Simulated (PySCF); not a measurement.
isocrotonic acid, C₄H₆O₂, SMILES C/C=C\C(=O)O, point group Cs.

Force field and properties: B3LYP/pcSseg-1 (PySCF, grid level 2). Vibrational terms come from second-order perturbation theory with semi-diagonal cubic constants, by steps of ±0.6 along the normal coordinates of each isotopologue. The parent has the commonest isotopes.

Equilibrium geometry (Å):

```tsv
atom	x	y	z
C1	-0.3024	0.5560	1.9136
C2	0.3936	0.4861	0.5934
C3	-0.1132	0.1885	-0.6112
C4	-1.5245	-0.1459	-0.8944
O5	-2.4471	-0.2074	-0.1107
O6	-1.6982	-0.3959	-2.2191
H7	-1.3640	0.3221	1.8395
H8	-0.1806	1.5602	2.3422
H9	0.1748	-0.1372	2.6196
H10	1.4620	0.7089	0.6179
H11	0.5409	0.1826	-1.4788
H12	-2.6426	-0.6070	-2.3337
```

Task: Give the equilibrium and ground-state rotational constants (MHz) of parent; ²H at 8.

Result: 
```json
{"species": "parent", "Ae": "8064.1", "Be": "2420.9", "Ce": "1883.5", "A0": "8002.7", "B0": "2408.8", "C0": "1874.3", "Δ0 (u Å²)": "-3.325", "harmonic ZPE (cm⁻¹)": "20894"}
{"species": "²H at 8", "Ae": "7930.9", "Be": "2317.8", "Ce": "1823.2", "A0": "7880.9", "B0": "2303.7", "C0": "1812.6", "Δ0 (u Å²)": "-4.695", "harmonic ZPE (cm⁻¹)": "20217"}
```

Δ0 = Ic − Ia − Ib from the ground-state constants.

Task: How is the parent's vibrational correction B0 − Be made up?

Result: 
```tsv
axis	harmonic	Coriolis	cubic	total (MHz)
a	10.6	-36.2	-35.9	-61.5
b	2.38	-3.7	-10.8	-12.1
c	0.767	-0.817	-9.14	-9.19
```

Task: And its quartic centrifugal distortion constants from the harmonic force field?

Result: Asymmetric top, A reduction, Ir representation: ΔJ = 0.351 kHz, ΔJK = 0.328 kHz, ΔK = 3.39 kHz, δJ = 0.0877 kHz, δK = 0.848 kHz.

A mode lies under 250 cm⁻¹, where this perturbation treatment is rough. Internal rotors are held in one well.

Timing: the PySCF run behind this (12 atoms in its input) needed 49 min of wall time on one thread of Arm Neoverse V1, with a peak memory of 0.72 GiB. The host was shared with other jobs.
